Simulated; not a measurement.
A calculation on HfO2 (P2₁/c, No. 14) returned equilibrium volume per atom 11.22 Å³/atom, bulk modulus 167 GPa, cohesive energy 8.40 eV/atom, band gap 4.04 eV.

Which level of theory produced these numbers?
A) PBEsol
B) r²SCAN
C) r²SCAN+rVV10
D) PBEsol-D3(BJ)

D, PBEsol-D3(BJ)

The others give: r²SCAN 11.53 Å³/atom, 191 GPa, 7.82 eV/atom, 4.59 eV; PBEsol 11.42 Å³/atom, 183 GPa, 8.18 eV/atom, 3.97 eV; r²SCAN+rVV10 11.41 Å³/atom, 179 GPa, 7.99 eV/atom, 4.59 eV.

Unless a cell is named, each level is at its own relaxed cell (PBEsol 11.42, PBEsol-D3(BJ) 11.22, r²SCAN 11.53, r²SCAN+rVV10 11.42 Å³/atom).

Spin–orbit coupling is included only where a level's name says +SOC; with heavier elements it mostly lowers gaps and can invert bands. Density-functional gaps are differences of (generalised) Kohn–Sham levels.

Caveats: the relaxation could not lower the start's symmetry, so the cell can be a saddle point above a distorted one (r²SCAN, PBEsol, r²SCAN+rVV10, PBEsol-D3(BJ)). The program's density-functional and Hartree–Fock values are scalar-relativistic unless marked +SOC, with PAW data made under PBE.
